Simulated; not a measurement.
## SnCl2 (Pnma, No. 62): band gap by level of theory

No measured gap is given here.

```
level (code)               value (eV)  cell (Å³/atom)
------------------------  -----------  --------------
LDA                     2.87           23.86
PBEsol                  2.96           25.59
r²SCAN                  3.42           27.84
PBE0                    4.63           27.84
G0W0@PBEsol+SOC  4.28 ± 0.02           26.49
```

Computed values are for a static lattice. Levels without +SOC have no spin–orbit coupling; where heavier elements are present it shifts gaps, mostly down, and can invert bands.  A ± on a computed value is a rough bar: the spread of its extrapolation, a floor set from checks against published values, or a statistical error. LDA, PBEsol, r²SCAN, PBE0: the gap is read on the k mesh or supercell of the run alone and can be too large. G0W0@PBEsol+SOC: filled d or f shells below the valence bands can shift G0W0 gaps through exchange with them, which wasn't tested here. Values are at the level's own equilibrium cell; PBE0 at the r²SCAN cell; G0W0@PBEsol+SOC at the measured cell. K meshes differ between the levels. The program's density-functional and Hartree–Fock values are scalar-relativistic unless marked +SOC, with PAW data made under PBE.

The program is a quantum-chemistry and plane-wave code.
